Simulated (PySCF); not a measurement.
# C2H3NO: NMR shifts, electronic excitations and K edges in gas and solvents

Aim: compute the NMR shifts, electronic excitations and K edges of C2H3NO (`C=NC=O`), and see what a dielectric continuum does where one was used.

The runs use PySCF 2.14.0, with density-fitted response routines of our own; the level of theory stands in each step. All values are computed, except where a source is named. Atoms are numbered from 0 throughout.

## (1) The starting structure

7 atoms, charge 0, multiplicity 1; geometry from: GFN2-xTB. The atoms were then displaced at random by about 0.01 Å, so the start is not that level's minimum.

Bonds of the start (Å): C0–N1 1.26, N1–C2 1.36, C2–O3 1.17, C0–H4 1.05, C0–H5 1.12, C2–H6 1.10.

## (2) Geometry optimisation at PBE0-D3(BJ)/def2-SVP

What the job is given:

```
{"job": {"xc": "PBE0", "basis": "def2-SVP", "d3": "d3bj", "grid": 1, "shake": 0.01, "kind": "geom"}, "charge": 0, "multiplicity": 1}
C      1.211600     0.152740     0.260230
N      0.095660    -0.416090     0.374060
C     -1.217320    -0.201580     0.097420
O     -1.974600     0.330820     0.814930
H      2.088240    -0.324780     0.587690
H      1.297710     1.173050    -0.189020
H     -1.467340    -0.743250    -0.824280
```

Launch:

```sh
$ OMP_NUM_THREADS=1 python probes_run.py task.json out
```

This one command runs all jobs of the session in turn.

What it wrote:

```text
step   0  E = -207.55736952  max force = 0.044895
step   1  E = -207.56392872  max force = 0.018509
step   2  E = -207.56338182  max force = 0.013161
step   3  E = -207.56473079  max force = 0.003187
step   4  E = -207.56473586  max force = 0.003803
step   5  E = -207.56478828  max force = 0.002050
step   6  E = -207.56481931  max force = 0.000969
step   7  E = -207.56484223  max force = 0.000743
step   8  E = -207.56486758  max force = 0.000957
step   9  E = -207.56488947  max force = 0.000899
step  10  E = -207.56490587  max force = 0.001173
step  11  E = -207.56490992  max force = 0.000377
optimisation converged
```

It took 15 s on 1 thread of Intel Xeon Platinum 8488C, shared host; peak memory 0.31 GiB.

The steps of the relaxation: (the energy doesn't fall at every step)

```tsv
step	energy from step 0 (eV)	largest force component (eV/Å)
0	0.0000	2.3086
1	-0.1785	0.9518
2	-0.1636	0.6768
3	-0.2003	0.1639
4	-0.2004	0.1956
5	-0.2019	0.1054
6	-0.2027	0.0498
7	-0.2033	0.0382
8	-0.2040	0.0492
9	-0.2046	0.0462
10	-0.2051	0.0603
11	-0.2052	0.0194
```

Close pairs (by a distance rule), those that changed most:

```tsv
bond	before (Å)	after (Å)	change (Å)
C0–H4	1.051	1.099	+0.049
N1–C2	1.359	1.390	+0.031
C2–O3	1.171	1.201	+0.030
C2–H6	1.098	1.116	+0.019
C0–H5	1.118	1.105	-0.013
C0–N1	1.258	1.262	+0.005
```

The final coordinates are the input of the step that follows.

```tsv
at the end point	value
point group (found at 0.08 Å tolerance)	C1
rotational constants (GHz, main isotopes)	30.825, 5.985, 5.316
dipole moment (D)	2.82
```

## (3) Shielding tensors: PBE0/pcSseg-1 in acetone

What the job is given:

```
{"job": {"kind": "nmr", "xc": "PBE0", "basis": "pcSseg-1", "solvent": "acetone", "pop": true}, "charge": 0, "multiplicity": 1}
C      1.137187     0.182969     0.310687
N      0.188857    -0.650237     0.306102
C     -1.124036    -0.289680     0.027637
O     -1.797703     0.433394     0.709879
H      2.146709    -0.145880     0.596347
H      1.008722     1.246285     0.038107
H     -1.517456    -0.817672    -0.874022
```

Method: GIAO PBE0/pcSseg-1 NMR shielding, non-relativistic, IEF-PCM acetone.

What it wrote:

```text
coarse grid: 6184 points
cycle   1  E = -207.5701630978  dE =  5.906e-01  |g| = 7.370e-01  |ddm| = 2.313e+00
cycle   2  E = -207.2902808035  dE =  2.799e-01  |g| = 1.416e+00  |ddm| = 1.328e+00
cycle   3  E = -207.6711345379  dE = -3.809e-01  |g| = 1.060e-01  |ddm| = 9.591e-01
cycle   4  E = -207.6721804485  dE = -1.046e-03  |g| = 8.385e-02  |ddm| = 1.139e-01
cycle   5  E = -207.6735939190  dE = -1.413e-03  |g| = 1.082e-02  |ddm| = 4.621e-02
cycle   6  E = -207.6736191213  dE = -2.520e-05  |g| = 3.382e-03  |ddm| = 8.649e-03
cycle   7  E = -207.6736216346  dE = -2.513e-06  |g| = 9.221e-04  |ddm| = 2.447e-03
final grid: 60736 points
cycle   8  E = -207.7064151459  dE =  1.719e-06  |g| = 1.105e-02  |ddm| = 1.357e-02
cycle   9  E = -207.7063575063  dE =  5.764e-05  |g| = 2.095e-02  |ddm| = 1.809e-02
cycle  10  E = -207.7064377645  dE = -8.026e-05  |g| = 1.277e-03  |ddm| = 1.199e-02
cycle  11  E = -207.7064381318  dE = -3.673e-07  |g| = 3.010e-04  |ddm| = 8.481e-04
cycle  12  E = -207.7064381494  dE = -1.760e-08  |g| = 8.192e-05  |ddm| = 2.163e-04
cycle  13  E = -207.7064381508  dE = -1.373e-09  |g| = 2.783e-05  |ddm| = 6.729e-05
cycle  14  E = -207.7064381509  dE = -1.605e-10  |g| = 4.934e-06  |ddm| = 1.844e-05
converged SCF energy = -207.7064381509

GIAO shielding tensors (ppm)
atom      isotropic    diamagn.    paramagn.     s11        s22        s33       span
  0 C       18.574     253.701    -235.127    -64.421    -20.512    140.656    205.077
  1 N     -148.090     332.422    -480.513   -380.779   -178.492    114.999    495.778
  2 C        0.978     248.096    -247.118    -89.446      5.910     86.469    175.915
  3 O     -180.109     400.317    -580.426   -587.430   -264.227    311.330    898.760
  4 H       23.687      28.003      -4.316     23.018     23.386     24.658      1.641
  5 H       23.384      29.569      -6.185     21.087     23.447     25.619      4.532
  6 H       22.030      27.241      -5.211     20.721     21.741     23.626      2.905
```

It took 4.1 s on 1 thread of Intel Xeon Platinum 8488C, shared host; peak memory 0.4 GiB.

The references, computed at this level on geometries of the same kind, shield at (ppm): 1H TMS 31.24, 13C TMS 185.4, 15N NH3 268.4, 17O H2O 342.8. Their shielding less the atom's gives the shift. The references are single molecules in the same continuum, so shifts against H2O, NH3, PH3, H3PO4 or CFCl3 are not on the usual liquid scales and can be off by tens of ppm.

```tsv
atoms	environment	σ (ppm)	δ (ppm)
C2	amide carbonyl carbon	1.0	184.5
C0	C=N carbon	18.6	166.9
H6	hydrogen on an amide carbonyl carbon	22.03	9.21
H5	hydrogen on a C=N carbon	23.38	7.86
H4	hydrogen on a C=N carbon	23.69	7.55
N1	imine nitrogen	-148.1	416.5
O3	amide-type carbonyl oxygen	-180.1	522.9
```

Charges from the same density, by scheme (e):

```tsv
atoms	Mulliken	IAO	Hirshfeld	ESP fit
C0	0.04	-0.06	0.06	0.27
N1	-0.43	-0.29	-0.15	-0.57
C2	0.37	0.34	0.16	0.69
O3	-0.42	-0.46	-0.29	-0.55
```

Mayer bond orders: C0–N1 1.90, N1–C2 1.08, C2–O3 1.97.

## (4) Shielding tensors: PBE0/pcSseg-1 in acetonitrile

Same as in step 3 but for these lines:

```diff
@@ -1,2 +1,2 @@
-{"job": {"kind": "nmr", "xc": "PBE0", "basis": "pcSseg-1", "solvent": "acetone", "pop": true}, "charge": 0, "multiplicity": 1}
+{"job": {"kind": "nmr", "xc": "PBE0", "basis": "pcSseg-1", "solvent": "acetonitrile", "pop": false}, "charge": 0, "multiplicity": 1}
 C      1.137187     0.182969     0.310687
```

Method: GIAO PBE0/pcSseg-1 NMR shielding, non-relativistic, IEF-PCM acetonitrile.

What it wrote:

```text
coarse grid: 6184 points
cycle   1  E = -207.5708862551  dE =  5.898e-01  |g| = 7.362e-01  |ddm| = 2.313e+00
cycle   2  E = -207.2943416838  dE =  2.765e-01  |g| = 1.410e+00  |ddm| = 1.319e+00
cycle   3  E = -207.6715304402  dE = -3.772e-01  |g| = 1.051e-01  |ddm| = 9.511e-01
cycle   4  E = -207.6725610681  dE = -1.031e-03  |g| = 8.301e-02  |ddm| = 1.126e-01
cycle   5  E = -207.6739460220  dE = -1.385e-03  |g| = 1.066e-02  |ddm| = 4.572e-02
cycle   6  E = -207.6739704855  dE = -2.446e-05  |g| = 3.326e-03  |ddm| = 8.523e-03
cycle   7  E = -207.6739729166  dE = -2.431e-06  |g| = 9.085e-04  |ddm| = 2.413e-03
final grid: 60736 points
cycle   8  E = -207.7067652962  dE =  1.589e-06  |g| = 1.101e-02  |ddm| = 1.355e-02
cycle   9  E = -207.7067084728  dE =  5.682e-05  |g| = 2.083e-02  |ddm| = 1.798e-02
cycle  10  E = -207.7067877738  dE = -7.930e-05  |g| = 1.267e-03  |ddm| = 1.190e-02
cycle  11  E = -207.7067881358  dE = -3.620e-07  |g| = 2.984e-04  |ddm| = 8.420e-04
cycle  12  E = -207.7067881531  dE = -1.729e-08  |g| = 8.176e-05  |ddm| = 2.147e-04
cycle  13  E = -207.7067881544  dE = -1.365e-09  |g| = 2.768e-05  |ddm| = 6.684e-05
cycle  14  E = -207.7067881546  dE = -1.582e-10  |g| = 4.871e-06  |ddm| = 1.831e-05
converged SCF energy = -207.7067881546

GIAO shielding tensors (ppm)
atom      isotropic    diamagn.    paramagn.     s11        s22        s33       span
  0 C       18.311     253.694    -235.383    -64.578    -21.195    140.706    205.284
  1 N     -147.434     332.460    -479.895   -379.126   -178.027    114.850    493.975
  2 C        0.797     248.075    -247.278    -89.387      5.239     86.539    175.926
  3 O     -178.717     400.375    -579.092   -584.717   -263.017    311.582    896.299
  4 H       23.677      27.988      -4.312     23.003     23.373     24.653      1.650
  5 H       23.373      29.551      -6.178     21.077     23.434     25.609      4.532
  6 H       22.026      27.226      -5.200     20.712     21.749     23.617      2.905
```

Run time: 3.2 s. Hardware: 1 thread of Intel Xeon Platinum 8488C, shared host; peak memory 0.41 GiB.

This run: δ C2 184.7, C0 167.2, N1 416.0, O3 521.7, H6 9.21, H5 7.87 ppm.

## (5) Excited states and response: PBE0/def2-SVPD

Same as in step 4 but for these lines:

```diff
@@ -1,2 +1,2 @@
-{"job": {"kind": "nmr", "xc": "PBE0", "basis": "pcSseg-1", "solvent": "acetonitrile", "pop": false}, "charge": 0, "multiplicity": 1}
+{"job": {"kind": "uv", "xc": "PBE0", "basis": "def2-SVPD", "dynamic": true, "nstates": 6, "ntriplets": 0}, "charge": 0, "multiplicity": 1}
 C      1.137187     0.182969     0.310687
```

Level: TDDFT PBE0/def2-SVPD, vertical, gas phase, core orbitals frozen in the response.

What it wrote:

```text
coarse grid: 6184 points
cycle   1  E = -207.4312478779  dE =  5.811e-01  |g| = 7.320e-01  |ddm| = 3.480e+00
cycle   2  E = -206.9827977522  dE =  4.485e-01  |g| = 1.649e+00  |ddm| = 2.470e+00
cycle   3  E = -207.5407272828  dE = -5.579e-01  |g| = 1.283e-01  |ddm| = 1.799e+00
cycle   4  E = -207.5418057080  dE = -1.078e-03  |g| = 1.138e-01  |ddm| = 3.214e-01
cycle   5  E = -207.5444984188  dE = -2.693e-03  |g| = 1.874e-02  |ddm| = 1.405e-01
cycle   6  E = -207.5445800368  dE = -8.162e-05  |g| = 5.372e-03  |ddm| = 2.286e-02
cycle   7  E = -207.5445867648  dE = -6.728e-06  |g| = 1.179e-03  |ddm| = 6.340e-03
final grid: 60736 points
cycle   8  E = -207.5768480722  dE =  5.200e-06  |g| = 1.139e-02  |ddm| = 3.356e-02
cycle   9  E = -207.5767620831  dE =  8.599e-05  |g| = 2.382e-02  |ddm| = 2.843e-02
cycle  10  E = -207.5768734817  dE = -1.114e-04  |g| = 1.471e-03  |ddm| = 1.949e-02
cycle  11  E = -207.5768739826  dE = -5.008e-07  |g| = 3.629e-04  |ddm| = 1.567e-03
cycle  12  E = -207.5768740110  dE = -2.842e-08  |g| = 7.667e-05  |ddm| = 5.367e-04
cycle  13  E = -207.5768740123  dE = -1.316e-09  |g| = 3.145e-05  |ddm| = 1.582e-04
cycle  14  E = -207.5768740125  dE = -2.123e-10  |g| = 7.328e-06  |ddm| = 4.143e-05
converged SCF energy = -207.5768740125

Static polarisability (au): isotropic 36.293, principal 26.627 34.081 48.169

Singlet excitations
state   eV       nm        f      main configurations
  1   4.2556    291.3   0.00392   H->L 0.95
  2   5.1456    241.0   0.00133   H->L+1 0.51, H-1->L 0.45
  3   5.8838    210.7   0.02090   H-1->L 0.52, H->L+1 0.39
  4   7.0159    176.7   0.02998   H-1->L+1 0.80
  5   7.6104    162.9   0.15797   H->L+2 0.40, H-2->L 0.39, H-2->L+1 0.09
  6   7.6470    162.1   0.03474   H->L+2 0.52, H-2->L 0.23, H-2->L+1 0.16
```

Run time: 5.2 s. Hardware: 1 thread of Intel Xeon Platinum 8488C, shared host; peak memory 0.47 GiB.

Frontier orbitals and where they lie:

```tsv
orbital	eV	atoms
HOMO−3	-11.50	O3 43 %, C2 25 %, C0 13 %
HOMO−2	-10.16	N1 42 %, C0 31 %, O3 10 %
HOMO−1	-8.94	O3 36 %, N1 34 %, C2 12 %
HOMO	-7.83	O3 48 %, N1 25 %, C2 11 %
LUMO	-1.70	C0 37 %, N1 29 %, O3 11 %
LUMO+1	-0.39	C2 33 %, O3 23 %, N1 19 %
LUMO+2	0.98	C0 38 %, H4 19 %, C2 16 %
```

With each of the 6 states as a Gaussian band of 0.4 eV half-width at 1/e, the curve within the window shown has maxima at 291 nm (ε 160), 211 nm (ε 850), 163 nm (ε 7,900) L/(mol cm). Beyond the last state computed it falls off for lack of states. The curve at chosen wavelengths:

| nm | ε (L/mol/cm) |
| --- | --- |
| 156 | 3957 |
| 163 | 7925 |
| 171 | 4227 |
| 178 | 1745 |
| 185 | 709 |
| 193 | 274 |
| 200 | 474 |
| 207 | 792 |
| 215 | 781 |
| 222 | 500 |
| 229 | 247 |
| 237 | 111 |
| 244 | 70 |
| 251 | 53 |
| 258 | 51 |
| 266 | 69 |
| 273 | 101 |
| 280 | 134 |
| 288 | 157 |
| 295 | 156 |
| 302 | 138 |
| 310 | 105 |
| 317 | 76 |
| 324 | 50 |
| 332 | 29 |
| 339 | 17 |

Ground-state properties from the same run:

```tsv
property	computed
dipole moment (D)	3.04
polarisability (Å³)	5.38
HOMO–LUMO gap (eV)	6.13
−ε(HOMO) (eV)	7.83
C6 with itself (au)	554
```

[end of part 1 of 2]
